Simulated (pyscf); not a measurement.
Structures and frequencies: ωB97X-D3(BJ)/def2-SVP in PySCF.

SMILES: O[Si]1(O)OC1F
```xyz
9

O      0.4390    -1.2541     0.6455
Si    -0.8686    -0.7535    -0.2116
O     -1.4442    -2.0427    -1.0327
O     -0.8325     0.7320    -0.9673
C     -1.7957     0.7610     0.1261
F     -1.3966     1.5979     1.1307
H      0.9235    -0.5800     1.1356
H     -0.9754    -2.8777    -0.9293
H     -2.8008     1.0568    -0.2080
```

Question: What is the homolytic dissociation enthalpy (298 K, ωB97M-D3(BJ)/def2-TZVP) of the C–H bond of CH₃FO₃Si (SMILES O[Si]1(O)OC1F), to cyclic CH₂FO₃Si (SMILES O[Si]1(O)O[C]1F) [doublet] + H•?

Answer: C–H to cyclic CH₂FO₃Si (SMILES O[Si]1(O)O[C]1F) [doublet] + H•: 97.4 kcal/mol. The 7 functionals that were run give +92.0 (PBE) to +97.4 kcal/mol (ωB97M-D3(BJ)). Other isomers of cyclic CH₂FO₃Si (SMILES O[Si]1(O)O[C]1F) [doublet] were not searched in full and may lie lower.
